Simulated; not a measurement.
Input for the program: R-wB97M-V/def2-TZVPPD on CH2O (SMILES C=O) with ghost functions, monomers drawn apart or pushed together. Files ending in .json are basis or fitting sets from the Basis Set Exchange.

Input:
```yaml
crystal:
  periodic: [false, false, false]
  atoms:
    - {symbol: C, position_ang: [-0.39425770, 0.47873563, 2.94087576]}
    - {symbol: O, position_ang: [-0.47685060, -0.71791306, 2.87976329]}
    - {symbol: H, position_ang: [-1.28783426, 1.12648709, 3.00439592]}
    - {symbol: H, position_ang: [0.58023263, 1.00073469, 2.94116308]}
basis:
  gaussian:
    orbitals: def2-TZVPPD.json
    ghost_atoms:
      - {symbol: C, position_ang: [-0.54141864, -0.18690799, -0.15051109]}
      - {symbol: F, position_ang: [-0.44071388, 1.03880306, 0.51341912]}
      - {symbol: H, position_ang: [-0.57961257, -0.98034120, 0.59481929]}
      - {symbol: H, position_ang: [-1.45219744, -0.17877317, -0.74912557]}
      - {symbol: H, position_ang: [0.33353868, -0.30306221, -0.79000988]}
hamiltonian:
  xc: {name: wB97M-V}
scf: {lower_state_search: off}
```

The head of its log:

```
WARN dft: RAYON_NUM_THREADS=1 ignored (pool sized by the plan → 1); use --threads N
Functional definition: wB97M-V
these checks for a lower state are left out or cut short: stability, starts, cluster_reference, orbital_swaps, neighbouring_geometries, increment
integrals: 0.16 GiB planned
980 factors; their error is unknown
integrals: 0.20 GiB planned
326 factors; integrals over basis functions are off by at most 3.0e-5 eV
mean field: 1.44 GiB planned
mean field evaluation 1: about -3113.3388 eV, gradient 3.9e1 eV
mean field evaluation 2: about -3111.4140 eV, gradient 5.4e1 eV
```

Task: Predict the final total energy.

Result: -114.5097 hartree.
